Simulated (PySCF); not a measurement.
**SiH3O (SMILES O[SiH2]): U-wB97X-V/STO-3G**

What is the vertical doublet–quartet gap of SiH3O at U-wB97X-V/STO-3G? 

The results are computed with PySCF 2.14.0.

10 further runs of the same task are left out: 10 set aside as unsound or not needed.

## 1. Starting point

SiH3O: 5 atoms, total charge 0, spin state doublet. As SMILES, `O[SiH2]`. The coordinates come from a GFN2-xTB relaxation. This is one conformer, not always the lowest.

Bond lengths: O1–Si2 1.639 Å, O1–H3 0.952 Å, Si2–H4 1.458 Å, Si2–H5 1.448 Å. Angles: O1–Si2–H4 110.9°, O1–Si2–H5 101.7°, Si2–O1–H3 122.7°, H4–Si2–H5 117.6°.

## 2. A single-point energy at U-wB97X-V/STO-3G

File input.xyz:

```xyz
5
H3OSi
O      0.557310    -0.433760     0.798460
Si     0.001930     0.341950    -0.533940
H      0.725690    -1.370660     0.814800
H     -1.244820    -0.253580    -1.000760
H     -0.040110     1.716040    -0.078560
```

File calc.py:

```python
from pyscf import gto, dft

system = gto.Mole()
system.atom = 'input.xyz'
system.verbose = 3
system.max_memory = 1860
system.basis = 'sto-3g'
system.spin = 1
system.build()

calc0 = dft.UKS(system, xc='wb97x-v')
calc0.conv_tol = 1e-10
calc0.nlcgrids.level = 1
calc0.grids.level = 5
calc0.kernel()
if not calc0.converged:
    calc0 = calc0.newton().run(calc0.mo_coeff, calc0.mo_occ)

energy = calc0.e_tot
print('Final energy', energy)
```

Launch:

```
$ OMP_NUM_THREADS=1 python calc.py
```

Standard output:

```text
converged SCF energy = -361.960944771667  <S^2> = 0.7508523  2S+1 = 2.0008521
Final energy -361.9609447716667
```

Run time: 15 s. Hardware: 1 thread of Arm Neoverse V2, shared host; peak memory 0.2 GiB.

## 3. The quartet at the same level

File calc.py:

```python
from pyscf import gto, dft

molecule = gto.M(
    atom=[
    ('O', (0.557310, -0.433760, 0.798460)),
    ('Si', (0.001930, 0.341950, -0.533940)),
    ('H', (0.725690, -1.370660, 0.814800)),
    ('H', (-1.244820, -0.253580, -1.000760)),
    ('H', (-0.040110, 1.716040, -0.078560)),
],
    charge=0,
    max_memory=1860,
    verbose=3,
    basis='sto-3g',
    spin=3,
)

mf = dft.UKS(molecule, xc='wb97x-v')
mf.nlcgrids.level = 1
mf.conv_tol = 1e-10
mf.grids.level = 5
mf.kernel()
if not mf.converged:
    mf = mf.newton().run(mf.mo_coeff, mf.mo_occ)

e_final = mf.e_tot
print(f'total energy: {e_final:.8f} hartree')
```

Launch:

```
$ OMP_NUM_THREADS=1 python calc.py
```

Standard output:

```text
WARN: HOMO 0.22513080937927 >= LUMO -0.368550215301045

WARN: HOMO 0.262658688181323 >= LUMO 0.105673395550962

WARN: HOMO 0.136376005156488 >= LUMO -0.0261722843428912

WARN: HOMO 0.103557953595755 >= LUMO 0.00543929455278369

WARN: HOMO 0.0958884760628772 >= LUMO 0.0157831949657118

WARN: HOMO 0.0900380809262841 >= LUMO 0.0188696307361246

WARN: HOMO 0.0914133977287226 >= LUMO 0.0149689612485853

WARN: HOMO 0.0864931358084255 >= LUMO 0.0228073290410574

WARN: HOMO 0.0893039082974474 >= LUMO 0.0162478286674401

WARN: HOMO 0.0880270510020836 >= LUMO 0.018958905189592

WARN: HOMO 0.0878524776683405 >= LUMO 0.0172489559766413

WARN: HOMO 0.0879315176666911 >= LUMO 0.0174877214279333

WARN: HOMO 0.0879261020156279 >= LUMO 0.0175031704735814

WARN: HOMO 0.0879308526205799 >= LUMO 0.0175202378557269

WARN: HOMO 0.0879312245797199 >= LUMO 0.017504986582328

WARN: HOMO 0.0879310986777146 >= LUMO 0.0175111675822859

WARN: HOMO 0.0879309707764276 >= LUMO 0.0175118116802631

converged SCF energy = -361.596716903596  <S^2> = 3.7507857  2S+1 = 4.0003929
total energy: -361.59671690 hartree
```

Wall time 23 s (1 thread of Arm Neoverse V2, shared host); peak memory 0.2 GiB.

## 4. Results

Level: U-wB97X-V/STO-3G.

```
                                        quantity          value
                           doublet: total energy  -361.96094 Eh
                          doublet: dipole moment         1.34 D
     doublet: HOMO energy (highest over α and β)       -4.27 eV
      doublet: LUMO energy (lowest over α and β)        4.41 eV
                                   doublet: ⟨S²⟩          0.751
                           quartet: total energy  -361.59672 Eh
                          quartet: dipole moment         1.36 D
                                   quartet: ⟨S²⟩          3.751
vertical energy of the quartet above the doublet       9.911 eV
```

In words: At this shape the quartet lies 9.91 eV (956 kJ/mol) above the doublet. In a minimal basis such a difference can be off by several eV, whatever the method. Mulliken charges (quartet) run from -0.15 on H5 to +0.29 on Si2.
